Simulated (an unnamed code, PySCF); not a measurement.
Wanted: the gas-phase enthalpy of formation of F/C=C/C(F)(F)F at 298 K. Reaction (SMILES): F/C=C/C(F)(F)F [(E)-1,3,3,3-tetrafluoroprop-1-ene] + 5 C (CH4) → C=C (C2H4) + CC (C2H6) [ethane] + 4 CF (CH3F) [fluoromethane]; bond separation energy.

Geometries: B3LYP-D3(BJ)/def2-TZVP minima from the unnamed code, one conformer each, not searched for the lowest. Cores are frozen in the correlated levels unless marked. UHF or UKS for open shells. Spin-orbit coupling is left out. Non-relativistic. CBS(X,Y): correlation extrapolated as X^-3; Hartree-Fock from the larger set. [CCSD(T)-MP2]/basis is that difference in the basis named. Thermal terms are rigid-rotor harmonic-oscillator values from B3LYP-D3(BJ) frequencies (unnamed code or PySCF) at 298.15 K and 1 atm. 1 Eh = 627.5095 kcal/mol. PBE is always shown; the other two functionals were drawn at random. The atomisation route leaves out scalar relativity and anharmonic zero-point terms, the atoms' spin-orbit terms, and in the frozen-core level the core correlation. Atomic data: G2/97 table in ASE.

Tabulated enthalpies of formation of the partners: C (CH4) -17.8 kcal/mol, ATcT 1.112; C=C (C2H4) 12.6 kcal/mol, ATcT 1.112; CC (C2H6) -20.0 kcal/mol, ATcT 1.112; CF (CH3F) -56.5 kcal/mol, ATcT 1.112.

| level | computed ΔH of the reaction (kcal/mol) | ΔHf by atomisation and measured atoms (kcal/mol) |
|---|---|---|
| PBE/def2-TZVPD (unnamed code) | 51.1 | -235.9 |
| r2SCAN-D4/def2-TZVPD (unnamed code + dftd4) | 56.6 | -203.0 |
| B3LYP-D3(BJ)/def2-TZVPD (unnamed code + dftd3) | 47.0 | -190.5 |
| RI-MP2/CBS(cc-pVTZ,cc-pVQZ)+[CCSD(T)-MP2]/cc-pVTZ (unnamed code) | 49.7 | -194.6 |

**Question.** Derive ΔHf from the reaction at each level, and compare how far the levels part by the two routes.

**Answer.** 
The partners sum to -144.4 kcal/mol (products minus other reactants), so ΔHf = (-144.4 - ΔH):
- PBE/def2-TZVPD: -195.5
- r2SCAN-D4/def2-TZVPD: -201.0
- B3LYP-D3(BJ)/def2-TZVPD: -191.4
- RI-MP2/CBS(cc-pVTZ,cc-pVQZ)+[CCSD(T)-MP2]/cc-pVTZ: -194.1
All levels span 9.6 kcal/mol by the reaction and 45.4 by atomisation; without PBE they span 9.6 and 12.5. The target has no sound value in the tables used.
